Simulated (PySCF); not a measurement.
**C₂H₆Si: NMR shifts, electronic excitations and K edges in gas and solvents**

Aim: compute the NMR shifts, electronic excitations and K edges of C₂H₆Si (`C1C[SiH2]1`), and see what a dielectric continuum does where one was used.

Computed with PySCF 2.14.0, with density-fitted response routines of our own, on a single molecule, in the gas phase or a continuum. Atoms count from 0, in the outputs and in this text.

## Step 1: The starting structure

9 atoms, charge 0, multiplicity 1; geometry from: GFN2-xTB.

Bonds of the start (Å): C0–C1 1.53, C1–Si2 1.88, Si2–C0 1.88, C0–H3 1.08, C0–H4 1.08, C1–H5 1.08, C1–H6 1.08, Si2–H7 1.45, Si2–H8 1.45.

## Step 2: Geometry optimisation at PBE0-D3(BJ)/def2-SVP

The job: settings as JSON, then the geometry in Å.

```
{"job": {"xc": "PBE0", "basis": "def2-SVP", "d3": "d3bj", "grid": 1, "kind": "geom"}, "charge": 0, "multiplicity": 1}
C     -0.618140     0.700685     0.194391
C     -0.509364    -0.741130    -0.320181
Si     1.143302     0.043625     0.118813
H     -1.112925     0.824739     1.147521
H     -0.958623     1.433395    -0.523883
H     -0.781934    -0.894748    -1.354976
H     -0.937643    -1.503336     0.315693
H      1.786609    -0.349830     1.359143
H      2.002279     0.492593    -0.961701
```

What it wrote:

```text
step   0  E = -368.89965157  max force = 0.026610
step   1  E = -368.89137973  max force = 0.034406
step   2  E = -368.89796368  max force = 0.015893
step   3  E = -368.90114942  max force = 0.005375
step   4  E = -368.90158363  max force = 0.002006
step   5  E = -368.90162675  max force = 0.001085
step   6  E = -368.90163420  max force = 0.000511
step   7  E = -368.90163673  max force = 0.000206
optimisation converged
```

It took 31 s on 1 thread, shared host.

Step by step: (the energy doesn't fall at every step)

```csv
step,energy from step 0 (eV),largest force component (eV/Å)
0,0.0000,1.3683
1,0.2251,1.7692
2,0.0459,0.8173
3,-0.0408,0.2764
4,-0.0526,0.1032
5,-0.0537,0.0558
6,-0.0540,0.0263
7,-0.0540,0.0106
```

Close pairs (by a distance rule), those that changed most:

```csv
bond,before (Å),after (Å),change (Å)
Si2–H8,1.452,1.484,+0.033
Si2–H7,1.452,1.484,+0.033
C0–Si2,1.882,1.862,-0.020
C1–Si2,1.881,1.862,-0.019
C0–H4,1.081,1.096,+0.015
C1–H6,1.081,1.096,+0.015
C0–H3,1.081,1.096,+0.014
C1–H5,1.081,1.095,+0.014
```

The final coordinates are the input of the step that follows.

```csv
at the end point,value
point group (found at 0.08 Å tolerance),C2v
"rotational constants (GHz, main isotopes)","18.654, 9.166, 7.302"
dipole moment (D),0.07
```

## Step 3: Chemical shifts: PBE0/pcSseg-1 in dichloromethane

The job: settings as JSON, then the geometry in Å.

```
{"job": {"kind": "nmr", "xc": "PBE0", "basis": "pcSseg-1", "solvent": "dichloromethane", "pop": true}, "charge": 0, "multiplicity": 1}
C      0.497876     0.754980     0.317619
C     -0.925640     0.267096     0.006507
Si     0.407396    -0.990223    -0.324815
H      0.743525     0.925647     1.371531
H      0.904373     1.534146    -0.336782
H     -1.437183     0.738906    -0.839559
H     -1.590348     0.113123     0.863730
H      0.586250    -2.121964     0.618596
H      0.812191    -1.264067    -1.726371
```

Level: GIAO PBE0/pcSseg-1 NMR shielding, non-relativistic, IEF-PCM dichloromethane.

What it wrote:

```text
coarse grid: 7520 points
cycle   1  E = -368.9706614538  dE =  1.414e-01  |g| = 3.593e-01  |ddm| = 2.572e+00
cycle   2  E = -368.9364377246  dE =  3.422e-02  |g| = 5.001e-01  |ddm| = 7.854e-01
cycle   3  E = -369.0068911067  dE = -7.045e-02  |g| = 1.626e-02  |ddm| = 4.819e-01
cycle   4  E = -369.0069582918  dE = -6.719e-05  |g| = 4.063e-03  |ddm| = 2.141e-02
cycle   5  E = -369.0069612623  dE = -2.970e-06  |g| = 7.440e-04  |ddm| = 3.961e-03
final grid: 66576 points
cycle   6  E = -369.0248528012  dE = -1.151e-05  |g| = 5.283e-03  |ddm| = 1.273e-02
cycle   7  E = -369.0248460670  dE =  6.734e-06  |g| = 7.225e-03  |ddm| = 1.049e-02
cycle   8  E = -369.0248601636  dE = -1.410e-05  |g| = 3.244e-04  |ddm| = 6.220e-03
cycle   9  E = -369.0248601840  dE = -2.042e-08  |g| = 6.797e-05  |ddm| = 4.058e-04
cycle  10  E = -369.0248601851  dE = -1.074e-09  |g| = 1.488e-05  |ddm| = 8.824e-05
cycle  11  E = -369.0248601852  dE = -5.656e-11  |g| = 2.723e-06  |ddm| = 1.782e-05
converged SCF energy = -369.0248601852

GIAO shielding tensors (ppm)
atom      isotropic    diamagn.    paramagn.     s11        s22        s33       span
  0 C      195.121     253.579     -58.458    169.643    191.977    223.742     54.099
  1 C      195.125     253.589     -58.464    169.660    191.952    223.762     54.102
  2 Si     500.977     881.026    -380.049    388.412    402.033    712.486    324.074
  3 H       30.686      30.205       0.481     25.257     26.286     40.515     15.258
  4 H       30.712      30.216       0.495     25.300     26.281     40.554     15.254
  5 H       30.690      30.197       0.493     25.263     26.281     40.527     15.265
  6 H       30.711      30.217       0.494     25.298     26.286     40.548     15.250
  7 H       28.707      29.065      -0.358     23.539     26.199     36.384     12.845
  8 H       28.711      29.069      -0.359     23.537     26.204     36.391     12.854
```

It took 13 s on 1 thread, shared host.

Shifts follow as δ = σ(reference) − σ, with reference shieldings (ppm) from runs at the same level and on the same kind of geometry: ¹H TMS 31.24, ¹³C TMS 185.3, ²⁹Si TMS 351.8. The references are single molecules in the same continuum. Atoms listed in one row are averaged.

```csv
atoms,environment,σ (ppm),δ (ppm)
"C0, C1",three-membered-ring carbon,195.1,-9.8
"H7, H8","hydrogen on a silicon bonded to 2 C, in a 3-membered ring",28.71,2.53
"H3, H4, H5, H6",hydrogen on a three-membered-ring carbon,30.70,0.54
Si2,"silicon bonded to 2 C, 2 H, in a 3-membered ring",501.0,-149.2
```

The run also stored atomic charges by several schemes (e):

```csv
atoms,Mulliken,IAO,Hirshfeld,ESP fit
"C0, C1",-0.48,-0.53,-0.17,-0.38
Si2,0.46,0.62,0.29,0.08
```

Mayer bond orders: C0–C1 0.90, C1–Si2 0.97, Si2–C0 0.97.

Ring of atoms C0, C1, Si2: NICS(0) -28.0, NICS(1) -8.3, NICS(1)zz -17.4 ppm.

In rings of three or four atoms NICS is ruled by the nearby σ bonds, so it says little on aromaticity.

## Step 4: NMR shieldings: PBE0/pcSseg-1 in methanol

Settings changed since step 3:

```diff
@@ -1,2 +1,2 @@
-{"job": {"kind": "nmr", "xc": "PBE0", "basis": "pcSseg-1", "solvent": "dichloromethane", "pop": true}, "charge": 0, "multiplicity": 1}
+{"job": {"kind": "nmr", "xc": "PBE0", "basis": "pcSseg-1", "solvent": "methanol", "pop": false}, "charge": 0, "multiplicity": 1}
 C      0.497876     0.754980     0.317619
```

Level: GIAO PBE0/pcSseg-1 NMR shielding, non-relativistic, IEF-PCM methanol.

What it wrote:

```text
coarse grid: 7520 points
cycle   1  E = -368.9710788276  dE =  1.410e-01  |g| = 3.584e-01  |ddm| = 2.571e+00
cycle   2  E = -368.9380955213  dE =  3.298e-02  |g| = 4.958e-01  |ddm| = 7.742e-01
cycle   3  E = -369.0071020662  dE = -6.901e-02  |g| = 1.581e-02  |ddm| = 4.704e-01
cycle   4  E = -369.0071646427  dE = -6.258e-05  |g| = 4.199e-03  |ddm| = 2.102e-02
cycle   5  E = -369.0071677920  dE = -3.149e-06  |g| = 8.109e-04  |ddm| = 4.212e-03
final grid: 66576 points
cycle   6  E = -369.0250576598  dE = -1.154e-05  |g| = 5.268e-03  |ddm| = 1.271e-02
cycle   7  E = -369.0250511336  dE =  6.526e-06  |g| = 7.170e-03  |ddm| = 1.043e-02
cycle   8  E = -369.0250649862  dE = -1.385e-05  |g| = 3.236e-04  |ddm| = 6.111e-03
cycle   9  E = -369.0250650059  dE = -1.966e-08  |g| = 6.764e-05  |ddm| = 3.986e-04
cycle  10  E = -369.0250650069  dE = -1.069e-09  |g| = 1.506e-05  |ddm| = 8.849e-05
cycle  11  E = -369.0250650070  dE = -6.128e-11  |g| = 2.703e-06  |ddm| = 1.881e-05
converged SCF energy = -369.0250650070

GIAO shielding tensors (ppm)
atom      isotropic    diamagn.    paramagn.     s11        s22        s33       span
  0 C      195.281     253.639     -58.358    169.820    192.070    223.954     54.135
  1 C      195.285     253.650     -58.364    169.837    192.045    223.974     54.138
  2 Si     501.156     881.040    -379.884    388.712    401.926    712.830    324.117
  3 H       30.678      30.199       0.479     25.241     26.264     40.530     15.290
  4 H       30.703      30.210       0.493     25.283     26.258     40.569     15.286
  5 H       30.682      30.191       0.491     25.246     26.258     40.542     15.296
  6 H       30.702      30.210       0.492     25.281     26.264     40.563     15.282
  7 H       28.703      29.061      -0.357     23.533     26.189     36.388     12.855
  8 H       28.707      29.065      -0.358     23.531     26.194     36.395     12.864
```

It took 8.8 s on 1 thread, shared host.

In short: δ C0 -9.8, Si2 -149.4, H7 2.54, H3 0.55 ppm (means over like atoms).

## Step 5: Ultraviolet spectrum: B3LYP/def2-SVPD

Settings changed since step 4:

```diff
@@ -1,2 +1,2 @@
-{"job": {"kind": "nmr", "xc": "PBE0", "basis": "pcSseg-1", "solvent": "methanol", "pop": false}, "charge": 0, "multiplicity": 1}
+{"job": {"kind": "uv", "xc": "B3LYP", "basis": "def2-SVPD", "dynamic": true, "nstates": 6, "ntriplets": 0}, "charge": 0, "multiplicity": 1}
 C      0.497876     0.754980     0.317619
```

Level: TDDFT B3LYP/def2-SVPD, vertical, gas phase, core orbitals frozen in the response.

What it wrote:

```text
coarse grid: 7520 points
cycle   1  E = -369.0454208986  dE =  1.223e-01  |g| = 4.064e-01  |ddm| = 3.584e+00
cycle   2  E = -368.9641513239  dE =  8.127e-02  |g| = 6.517e-01  |ddm| = 1.168e+00
cycle   3  E = -369.0928186635  dE = -1.287e-01  |g| = 2.910e-02  |ddm| = 7.090e-01
cycle   4  E = -369.0931339419  dE = -3.153e-04  |g| = 6.098e-03  |ddm| = 7.255e-02
cycle   5  E = -369.0931487628  dE = -1.482e-05  |g| = 1.119e-03  |ddm| = 1.570e-02
cycle   6  E = -369.0931491367  dE = -3.739e-07  |g| = 2.071e-04  |ddm| = 2.420e-03
final grid: 66576 points
cycle   7  E = -369.1463109794  dE = -1.355e-05  |g| = 3.423e-03  |ddm| = 4.558e-02
cycle   8  E = -369.1463067103  dE =  4.269e-06  |g| = 5.160e-03  |ddm| = 9.154e-03
cycle   9  E = -369.1463141755  dE = -7.465e-06  |g| = 3.339e-04  |ddm| = 5.415e-03
cycle  10  E = -369.1463142195  dE = -4.394e-08  |g| = 6.979e-05  |ddm| = 6.921e-04
cycle  11  E = -369.1463142209  dE = -1.458e-09  |g| = 1.290e-05  |ddm| = 1.470e-04
cycle  12  E = -369.1463142210  dE = -6.116e-11  |g| = 1.972e-06  |ddm| = 2.805e-05
converged SCF energy = -369.1463142210

Static polarisability (au): isotropic 53.221, principal 47.393 48.812 63.460

Singlet excitations
state   eV       nm        f      main configurations
  1   6.0553    204.8   0.00143   H->L+1 0.97
  2   6.2252    199.2   0.19755   H->L 0.94
  3   6.5530    189.2   0.02688   H->L+2 0.97
  4   6.9161    179.3   0.00000   H->L+4 0.99
  5   7.0261    176.5   0.00840   H->L+3 0.86, H-1->L 0.13
  6   7.4207    167.1   0.00842   H-1->L 0.85, H->L+3 0.13
```

It took 13 s on 1 thread, shared host.

The orbitals next to the gap, with their largest atomic shares:

```csv
orbital,eV,atoms
HOMO−3,-9.89,"C0 27 %, C1 27 %, H6 11 %"
HOMO−2,-9.54,"Si2 40 %, H8 25 %, H7 25 %"
HOMO−1,-8.31,"C0 33 %, C1 33 %, Si2 15 %"
HOMO,-6.66,"Si2 31 %, C1 26 %, C0 26 %"
LUMO,0.08,"Si2 37 %, C1 12 %, C0 12 %"
LUMO+1,0.45,"Si2 36 %, C1 11 %, C0 11 %"
LUMO+2,0.82,"Si2 30 %, H7 17 %, H8 17 %"
```

With each of the 6 states as a Gaussian band of 0.4 eV half-width at 1/e, the curve within the window shown has maxima at 199 nm (ε 8,600) L/(mol cm). Beyond the last state computed it falls off for lack of states. The curve at chosen wavelengths:

(nm, ε (L/mol/cm)): (161, 211), (164, 343), (166, 426), (169, 528), (172, 614), (174, 688), (177, 895), (179, 1150), (182, 1811), (185, 2892), (187, 3845), (190, 5491), (193, 7095), (195, 7936), (198, 8600), (201, 8417), (203, 7860), (206, 6572), (209, 5041), (211, 4040), (214, 2723), (216, 2014), (219, 1214), (222, 689), (224, 458), (227, 238)

Further results of this job:

```csv
property,computed
dipole moment (D),0.03
polarisability (Å³),7.89
HOMO–LUMO gap (eV),6.74
−ε(HOMO) (eV),6.66
C6 with itself (au),1000
```

## Step 6: TDDFT and polarisability: B3LYP/def2-SVPD in dichloromethane

Settings changed since step 5:

```diff
@@ -1,2 +1,2 @@
-{"job": {"kind": "uv", "xc": "B3LYP", "basis": "def2-SVPD", "dynamic": true, "nstates": 6, "ntriplets": 0}, "charge": 0, "multiplicity": 1}
+{"job": {"kind": "uv", "xc": "B3LYP", "basis": "def2-SVPD", "solvent": "dichloromethane", "nstates": 6, "ntriplets": 0}, "charge": 0, "multiplicity": 1}
 C      0.497876     0.754980     0.317619
```

With the program's defaults for keys left out, this is: TDDFT B3LYP/def2-SVPD, vertical, IEF-PCM dichloromethane (non-equilibrium linear response), core orbitals frozen in the response.

What it wrote:

```text
coarse grid: 7520 points
cycle   1  E = -369.0485002403  dE =  1.195e-01  |g| = 3.988e-01  |ddm| = 3.577e+00
cycle   2  E = -368.9856737204  dE =  6.283e-02  |g| = 6.056e-01  |ddm| = 1.119e+00
cycle   3  E = -369.0941224141  dE = -1.084e-01  |g| = 2.182e-02  |ddm| = 6.526e-01
cycle   4  E = -369.0942669519  dE = -1.445e-04  |g| = 5.529e-03  |ddm| = 5.261e-02
cycle   5  E = -369.0942748808  dE = -7.929e-06  |g| = 1.493e-03  |ddm| = 1.143e-02
final grid: 66576 points
cycle   6  E = -369.1474300961  dE = -1.488e-05  |g| = 3.287e-03  |ddm| = 4.560e-02
cycle   7  E = -369.1474278865  dE =  2.210e-06  |g| = 4.385e-03  |ddm| = 1.019e-02
cycle   8  E = -369.1474332379  dE = -5.351e-06  |g| = 4.803e-04  |ddm| = 5.057e-03
cycle   9  E = -369.1474333165  dE = -7.858e-08  |g| = 4.749e-05  |ddm| = 8.494e-04
cycle  10  E = -369.1474333171  dE = -6.058e-10  |g| = 9.715e-06  |ddm| = 1.096e-04
converged SCF energy = -369.1474333171

Static polarisability (au): isotropic 69.719, principal 61.697 63.198 84.261

Singlet excitations
state   eV       nm        f      main configurations
  1   6.1085    203.0   0.00136   H->L+1 0.95
  2   6.1309    202.2   0.26374   H->L 0.96
  3   6.5477    189.4   0.03628   H->L+2 0.95
  4   6.9582    178.2   0.00000   H->L+4 0.99
  5   6.9880    177.4   0.01487   H->L+3 0.87, H-1->L 0.12
  6   7.4064    167.4   0.01260   H-1->L 0.86, H->L+3 0.12
```

It took 10 s on 1 thread, shared host.

Key values: HOMO -6.59 eV, LUMO 0.14 eV; lowest singlet 6.11 eV.

## Step 7: Ultraviolet spectrum: B3LYP/def2-SVPD in methanol

Settings changed since step 6:

```diff
@@ -1,2 +1,2 @@
-{"job": {"kind": "uv", "xc": "B3LYP", "basis": "def2-SVPD", "solvent": "dichloromethane", "nstates": 6, "ntriplets": 0}, "charge": 0, "multiplicity": 1}
+{"job": {"kind": "uv", "xc": "B3LYP", "basis": "def2-SVPD", "solvent": "methanol", "nstates": 6, "ntriplets": 0}, "charge": 0, "multiplicity": 1}
 C      0.497876     0.754980     0.317619
```

Level: TDDFT B3LYP/def2-SVPD, vertical, IEF-PCM methanol (non-equilibrium linear response), core orbitals frozen in the response.

What it wrote:

```text
coarse grid: 7520 points
cycle   1  E = -369.0489242116  dE =  1.191e-01  |g| = 3.978e-01  |ddm| = 3.576e+00
cycle   2  E = -368.9880740093  dE =  6.085e-02  |g| = 6.004e-01  |ddm| = 1.113e+00
cycle   3  E = -369.0943137225  dE = -1.062e-01  |g| = 2.123e-02  |ddm| = 6.469e-01
cycle   4  E = -369.0944477824  dE = -1.341e-04  |g| = 5.697e-03  |ddm| = 5.165e-02
cycle   5  E = -369.0944562405  dE = -8.458e-06  |g| = 1.509e-03  |ddm| = 1.183e-02
final grid: 66576 points
cycle   6  E = -369.1476103663  dE = -1.492e-05  |g| = 3.262e-03  |ddm| = 4.553e-02
cycle   7  E = -369.1476082066  dE =  2.160e-06  |g| = 4.349e-03  |ddm| = 1.019e-02
cycle   8  E = -369.1476134727  dE = -5.266e-06  |g| = 4.673e-04  |ddm| = 5.018e-03
cycle   9  E = -369.1476135466  dE = -7.391e-08  |g| = 4.777e-05  |ddm| = 8.358e-04
cycle  10  E = -369.1476135473  dE = -6.207e-10  |g| = 9.520e-06  |ddm| = 1.129e-04
converged SCF energy = -369.1476135473

Static polarisability (au): isotropic 72.726, principal 64.484 65.836 87.858

Singlet excitations
state   eV       nm        f      main configurations
  1   6.1211    202.6   0.00116   H->L+1 0.95
  2   6.1491    201.6   0.25096   H->L 0.96
  3   6.5528    189.2   0.03480   H->L+2 0.95
  4   6.9717    177.8   0.00000   H->L+4 0.99
  5   6.9924    177.3   0.01445   H->L+3 0.87, H-1->L 0.12
  6   7.4088    167.3   0.01200   H-1->L 0.86, H->L+3 0.12
```

Run time: 11 s. Hardware: 1 thread, shared host.

In short: HOMO -6.59 eV, LUMO 0.15 eV; lowest singlet 6.12 eV.

## Step 8: K-edge absorption: BHandHLYP/def2-SVPD+aug-pcX-1+pcseg-1

Settings changed since step 7:

```diff
@@ -1,2 +1,2 @@
-{"job": {"kind": "uv", "xc": "B3LYP", "basis": "def2-SVPD", "solvent": "methanol", "nstates": 6, "ntriplets": 0}, "charge": 0, "multiplicity": 1}
+{"job": {"kind": "xas", "xc": "BHandHLYP", "basis": {"default": "aug-pcX-1", "H": "pcseg-1", "Si": "def2-SVPD"}}, "charge": 0, "multiplicity": 1}
 C      0.497876     0.754980     0.317619
```

Level: core-valence-separated TDA BHandHLYP/aug-pcX-1 H:pcseg-1 Si:def2-SVPD, K edges, non-relativistic, gas phase.

What it wrote:

```text
coarse grid: 7520 points
cycle   1  E = -369.0444039434  dE =  1.820e-01  |g| = 2.794e-01  |ddm| = 2.785e+00
cycle   2  E = -369.0490257272  dE = -4.622e-03  |g| = 2.599e-01  |ddm| = 5.341e-01
cycle   3  E = -369.0675519770  dE = -1.853e-02  |g| = 3.266e-02  |ddm| = 2.815e-01
cycle   4  E = -369.0678634147  dE = -3.114e-04  |g| = 3.706e-03  |ddm| = 5.065e-02
cycle   5  E = -369.0678671530  dE = -3.738e-06  |g| = 8.277e-04  |ddm| = 6.918e-03
final grid: 66576 points
cycle   6  E = -369.1062641709  dE = -2.471e-05  |g| = 2.302e-03  |ddm| = 1.328e-02
cycle   7  E = -369.1062641770  dE = -6.003e-09  |g| = 2.223e-03  |ddm| = 5.136e-03
cycle   8  E = -369.1062654529  dE = -1.276e-06  |g| = 1.819e-04  |ddm| = 2.215e-03
cycle   9  E = -369.1062654619  dE = -8.983e-09  |g| = 7.264e-05  |ddm| = 3.511e-04
cycle  10  E = -369.1062654636  dE = -1.686e-09  |g| = 6.500e-06  |ddm| = 1.391e-04
cycle  11  E = -369.1062654636  dE = -2.285e-11  |g| = 1.595e-06  |ddm| = 1.723e-05
converged SCF energy = -369.1062654636

C K edge
   eV          f      from atoms
  284.699   0.00524   C1 C0
  284.705   0.05527   C0 C1
  285.636   0.00983   C0 C1
  285.646   0.01720   C1 C0
  285.826   0.00032   C0 C1
  285.839   0.04286   C1 C0
  286.410   0.00370   C0 C1
  286.412   0.00964   C1 C0
  286.749   0.00156   C0 C1
  286.754   0.00200   C1 C0
  287.165   0.01303   C0 C1
  287.174   0.00032   C1 C0
```

Run time: 7.5 s. Hardware: 1 thread, shared host.

## Step 9: Run by run: NMR shifts

Shifts (ppm), means over like atoms, with basis size and wall time:

```csv
run,C0,H7,H3,Si2,functions,time
PBE0/pcSseg-1 in dichloromethane,-9.8,2.53,0.54,-149.2,88,13 s
PBE0/pcSseg-1 in methanol,-9.8,2.54,0.55,-149.4,88,8.8 s
```

The continuum's effect on the ground state:

```csv
solvent,ε,polarisation energy (Eh),μ (D)
dichloromethane,8.93,-0.0013,0.00
methanol,32.61,-0.0016,0.00
```

## Step 10: Comparing the runs: electronic excitations

Excitations and ground-state properties, with basis size and wall time:

```csv
run,lowest singlet (eV),brightest (eV),f,gap (eV),α (Å³),μ (D),functions,time
B3LYP/def2-SVPD,6.06,6.23,0.198,6.74,7.89,0.03,112,13 s
B3LYP/def2-SVPD in dichloromethane,6.11,6.13,0.264,6.74,10.33,0.05,112,10 s
B3LYP/def2-SVPD in methanol,6.12,6.15,0.251,6.74,10.78,0.05,112,11 s
```

The continuum's effect on the ground state:

```csv
solvent,ε,polarisation energy (Eh),μ (D)
dichloromethane,8.93,-0.0012,0.05
methanol,32.61,-0.0014,0.05
```

## Step 11: Outcome

```
                                                quantity                                                  value
                                             point group                                                    C2v
                    rotational constants (main isotopes)                                  18.65, 9.17, 7.30 GHz
 ¹³C shifts against TMS (PBE0/pcSseg-1, dichloromethane)                                               -9.8 ppm
  ¹H shifts against TMS (PBE0/pcSseg-1, dichloromethane)                                         2.53, 0.54 ppm
²⁹Si shifts against TMS (PBE0/pcSseg-1, dichloromethane)                                             -149.2 ppm
                        lowest singlet (B3LYP/def2-SVPD)                            6.06 eV (205 nm), f = 0.001
                brightest single state of those computed                            state 2, 6.23 eV, f = 0.198
                                                C K edge  first line 284.70 eV, strongest 284.70 eV (f = 0.055)
                               range of the shift of Si2                                   -149.4 to -149.2 ppm
                             range of the lowest singlet                                        6.06 to 6.12 eV
```

In words: Over 7 steps the energy fell by 0.054 eV; of the bonded pairs, Si2–H8 (with another pair as far) changed most, 1.452 to 1.484 Å. No frequency check was run at this level, so the end point may be a saddle. At PBE0/pcSseg-1: The largest span, 324 ppm, is at Si2, where the paramagnetic term is -380 ppm. The lowest singlet, at 6.06 eV, is HOMO→LUMO+1 0.97 and is weak; of the 6 states computed, the strongest absorption comes from state 2 at 6.23 eV. At the C edge the strongest single line lifts a 1s electron of C0 and C1 into several orbitals, led by LUMO (weight 0.56), 0.0 eV above the first line. Absolute edge energies from this method are off by several eV; spacings are better. Across the 2 runs the shift of Si2 moves most, between -149.4 (PBE0/pcSseg-1 in methanol) and -149.2 ppm (PBE0/pcSseg-1 in dichloromethane). The continuum holds electrostatics alone: no hydrogen bonds to the solvent, and the gas-phase geometry is kept. The lowest singlet runs from 6.06 eV (B3LYP/def2-SVPD) to 6.12 eV (B3LYP/def2-SVPD in methanol), while the orbital gap is 6.74 eV. The lowest state need not be the same one in every run.
